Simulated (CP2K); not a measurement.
# SiHCl (SMILES [SiH]Cl): B3LYP/6-31G(d) (spherical functions)

Aim: the energy change on altering one bond length of SiHCl at B3LYP/6-31G* (spherical functions), from 2 runs. 

Program for the calculation: CP2K 2026.2.

4 further runs of the same task are left out: 4 set aside as unsound or not needed.

## 1. The structure to begin with

SiHCl has 3 atoms, charge 0, and is taken as a singlet. SMILES: `[SiH]Cl`. Geometry: relaxed at PBE0-D4/def2-TZVP.

Bond lengths: Si1–Cl2 2.077 Å, Si1–H3 1.529 Å. Angles: Cl2–Si1–H3 94.7°.

## 2. The energy at B3LYP/6-31G(d) (spherical functions)

File qs.inp:

```
&GLOBAL
   PROJECT qs
   RUN_TYPE ENERGY
   PRINT_LEVEL MEDIUM
&END

&FORCE_EVAL
   METHOD Quickstep
   &DFT
      BASIS_SET_FILE_NAME ./6_31gs.basis
      POTENTIAL_FILE_NAME POTENTIAL
      &QS
         METHOD GAPW
         EPS_DEFAULT 1.0E-10
      &END
      &MGRID
         CUTOFF 280
         REL_CUTOFF 50
         NGRIDS 4
      &END
      ! no periodic images
      &POISSON
         PERIODIC NONE
         POISSON_SOLVER MULTIPOLE
      &END
      ! SCF settings
      &SCF
         SCF_GUESS ATOMIC
         EPS_SCF 1.0E-07
         MAX_SCF 150
         ADDED_MOS 5
         &DIAGONALIZATION
            ALGORITHM STANDARD
         &END
         &MIXING
            METHOD DIRECT_P_MIXING
            ALPHA 0.4
         &END
      &END
      &XC
         &XC_FUNCTIONAL
            &HYB_GGA_XC_B3LYP
            &END
         &END
         &HF
            FRACTION 0.2
            &SCREENING
               EPS_SCHWARZ 1.0E-10
            &END
            &MEMORY
               MAX_MEMORY 1050
            &END
         &END
      &END
      ! extra output
      &PRINT
         &MOMENTS
            PERIODIC F
            REFERENCE COM
            MAX_MOMENT 1
         &END
         &MO ON
            ENERGIES T
            OCCUPATION_NUMBERS T
            NDIGITS 6
            &EACH
               QS_SCF 0
            &END
            ADD_LAST NUMERIC
         &END
         &LOWDIN ON
         &END
         &HIRSHFELD OFF
         &END
      &END
   &END
   ! atoms, cell and kinds
   &SUBSYS
      ! vacuum box
      &CELL
         ABC 9 8.5 8.2
         PERIODIC NONE
      &END
      &COORD
         Si    -0.548300     0.570970    -0.233910
         Cl     1.275420     0.352820     0.736230
         H     -0.727130    -0.923790    -0.502320
      &END
      &TOPOLOGY
         &CENTER_COORDINATES
         &END
      &END
      &KIND Si
         BASIS_SET 6-31Gs
         POTENTIAL ALL
         LEBEDEV_GRID 194
         RADIAL_GRID 100
      &END
      &KIND Cl
         BASIS_SET 6-31Gs
         POTENTIAL ALL
         LEBEDEV_GRID 194
         RADIAL_GRID 100
      &END
      &KIND H
         BASIS_SET 6-31Gs
         POTENTIAL ALL
         LEBEDEV_GRID 194
         RADIAL_GRID 100
      &END
   &END
&END
```

Command:

```bash
$ OMP_NUM_THREADS=1 cp2k.psmp -i qs.inp -o qs.out
```

What it wrote:

```text
CP2K| version string:                                       CP2K version 2026.2
[...]
 GLOBAL| Method name                                                        CP2K
[...]
 GLOBAL| Run type                                                         ENERGY
[...]
 DFT| Spin restricted Kohn-Sham (RKS) calculation                            RKS
 DFT| Multiplicity                                                             1
[...]
 DFT| Charge                                                                   0
[...]
 FUNCTIONAL| HYB_GGA_XC_B3LYP:
[...]
 QS| Method:                                                                GAPW
[...]
 QS| Density cutoff [a.u.]:                                                140.0
[...]
 QS| Relative density cutoff [a.u.]:                                        25.0
[...]
                             - Atoms:                                          3
[...]
                             - Spherical basis functions:                     38
[...]
 Number of electrons:                                                         32
[...]
     1 P_Mix/Diag. 0.40E+00    2.5     0.34336409      -750.3354320846 -7.50E+02
[...]
    13 DIIS/Diag.  0.33E-07    0.9     0.00000004      -750.2739268301  6.82E-13
  *** SCF run converged in    13 steps ***
[...]
  Overlap energy of the core charge distribution:               0.00000001496283
  Self energy of the core charge distribution:               -325.91330760030621
  Core Hamiltonian energy:                                   -427.01513707774353
  Hartree energy:                                              81.06490336061712
  Exchange-correlation energy:                                 -7.81370262015788
  Hartree-Fock Exchange energy:                                -9.64654786324002
[...]
                     Mulliken Population Analysis
 #  Atom  Element  Kind  Atomic population                           Net charge
       1     Si       1         13.654350                              0.345650
       2     Cl       2         17.249104                             -0.249104
       3     H        3          1.096546                             -0.096546
 # Total charge                             32.000000                  0.000000
[...]
  Dipole moment [Debye]
    X= -0.1074366E+01 Y= -0.2920152E+00 Z= -0.6253357E+00  Total=      1.2769419
 ENERGY| Total FORCE_EVAL ( QS ) energy [hartree]           -750.273926830066443
[...]
```

Run time: 14 s. Hardware: 1 thread of Arm Neoverse V2, shared host; peak memory 0.44 GiB.

## 3. The distorted shape, same level

File molecule.inp:

```
&GLOBAL
  PROJECT_NAME molecule
  RUN_TYPE ENERGY
  PRINT_LEVEL MEDIUM
&END GLOBAL

&FORCE_EVAL
  METHOD QUICKSTEP
  &DFT
    BASIS_SET_FILE_NAME ./6_31gs.basis
    POTENTIAL_FILE_NAME POTENTIAL
    &QS
      METHOD GAPW
      EPS_DEFAULT 1.0E-10
    &END QS
    &MGRID
      CUTOFF 280
      REL_CUTOFF 50
      NGRIDS 4
    &END MGRID
    &POISSON
      PERIODIC NONE
      POISSON_SOLVER MULTIPOLE
    &END POISSON
    &SCF
      SCF_GUESS ATOMIC
      EPS_SCF 1.0E-07
      MAX_SCF 100
      ADDED_MOS 10
      &DIAGONALIZATION
        ALGORITHM STANDARD
      &END DIAGONALIZATION
      &MIXING
        METHOD DIRECT_P_MIXING
        ALPHA 0.4
      &END MIXING
    &END SCF
    # exchange and correlation
    &XC
      &XC_FUNCTIONAL
        &HYB_GGA_XC_B3LYP
        &END HYB_GGA_XC_B3LYP
      &END XC_FUNCTIONAL
      &HF
        FRACTION 0.2
        &SCREENING
          EPS_SCHWARZ 1.0E-10
        &END SCREENING
        &MEMORY
          MAX_MEMORY 1050
        &END MEMORY
      &END HF
    &END XC
    &PRINT
      &MOMENTS
        PERIODIC F
        REFERENCE COM
        MAX_MOMENT 1
      &END MOMENTS
      &MO ON
        ENERGIES T
        OCCUPATION_NUMBERS T
        NDIGITS 6
        &EACH
          QS_SCF 0
        &END EACH
        ADD_LAST NUMERIC
      &END MO
      &LOWDIN ON
      &END LOWDIN
      &HIRSHFELD OFF
      &END HIRSHFELD
    &END PRINT
  &END DFT
  # atoms, cell and kinds
  &SUBSYS
    &CELL
      ABC 9.5 8.5 8.5
      PERIODIC NONE
    &END CELL
    &COORD
      Si    -1.095375     0.636410    -0.524930
      Cl     1.275420     0.352820     0.736230
      H     -1.274205    -0.858350    -0.793340
    &END COORD
    &TOPOLOGY
      &CENTER_COORDINATES
      &END CENTER_COORDINATES
    &END TOPOLOGY
    &KIND Si
      BASIS_SET 6-31Gs
      POTENTIAL ALL
      LEBEDEV_GRID 194
      RADIAL_GRID 100
    &END KIND
    &KIND Cl
      BASIS_SET 6-31Gs
      POTENTIAL ALL
      LEBEDEV_GRID 194
      RADIAL_GRID 100
    &END KIND
    &KIND H
      BASIS_SET 6-31Gs
      POTENTIAL ALL
      LEBEDEV_GRID 194
      RADIAL_GRID 100
    &END KIND
  &END SUBSYS
&END FORCE_EVAL
```

Command:

```bash
$ OMP_NUM_THREADS=1 cp2k.psmp -i molecule.inp > molecule.out 2>&1
```

What it wrote:

```text
CP2K| version string:                                       CP2K version 2026.2
[...]
 GLOBAL| Method name                                                        CP2K
[...]
 GLOBAL| Run type                                                         ENERGY
[...]
 DFT| Spin restricted Kohn-Sham (RKS) calculation                            RKS
 DFT| Multiplicity                                                             1
[...]
 DFT| Charge                                                                   0
[...]
 FUNCTIONAL| HYB_GGA_XC_B3LYP:
[...]
 QS| Method:                                                                GAPW
[...]
 QS| Density cutoff [a.u.]:                                                140.0
[...]
 QS| Relative density cutoff [a.u.]:                                        25.0
[...]
                             - Atoms:                                          3
[...]
                             - Spherical basis functions:                     38
[...]
 Number of electrons:                                                         32
[...]
     1 P_Mix/Diag. 0.40E+00    2.4     0.33996348      -750.0757148753 -7.50E+02
[...]
    15 DIIS/Diag.  0.60E-07    0.9     0.00000007      -750.2310960185  3.41E-13
  *** SCF run converged in    15 steps ***
[...]
  Overlap energy of the core charge distribution:               0.00000001088915
  Self energy of the core charge distribution:               -325.91330760030621
  Core Hamiltonian energy:                                   -427.22836755045006
  Hartree energy:                                              81.30154810548531
  Exchange-correlation energy:                                 -7.74653711792069
  Hartree-Fock Exchange energy:                                -9.62332979100725
[...]
                     Mulliken Population Analysis
 #  Atom  Element  Kind  Atomic population                           Net charge
       1     Si       1         13.487823                              0.512177
       2     Cl       2         17.435965                             -0.435965
       3     H        3          1.076212                             -0.076212
 # Total charge                             32.000000                 -0.000000
[...]
  Dipole moment [Debye]
    X= -0.4114735E+01 Y=  0.3104176E-01 Z= -0.2252522E+01  Total=      4.6910409
 ENERGY| Total FORCE_EVAL ( QS ) energy [hartree]           -750.231096018474204
[...]
```

Wall time 16 s (1 thread of Arm Neoverse V2, shared host); peak memory 0.44 GiB.

## 4. What came out

Level: B3LYP/6-31G* (spherical functions).

| quantity | value |
| --- | --- |
| first shape: total energy | -750.27393 Eh |
| first shape: dipole moment | 1.28 D |
| first shape: HOMO energy | -6.71 eV |
| first shape: LUMO energy | -3.08 eV |
| first shape: HOMO–LUMO gap | 3.63 eV |
| distorted shape: total energy | -750.23110 Eh |
| distorted shape: dipole moment | 4.69 D |
| distorted shape: HOMO energy | -7.32 eV |
| distorted shape: LUMO energy | -4.14 eV |
| distorted shape: HOMO–LUMO gap | 3.18 eV |
| energy change with the Si1–Cl2 bond stretched from 2.077 to 2.700 Å | 1.165 eV |

In words: With the Si1–Cl2 bond stretched from 2.077 to 2.700 Å the energy rises by 1.17 eV (27 kcal/mol). The first shape isn't relaxed at this level, so the change isn't measured from a minimum.
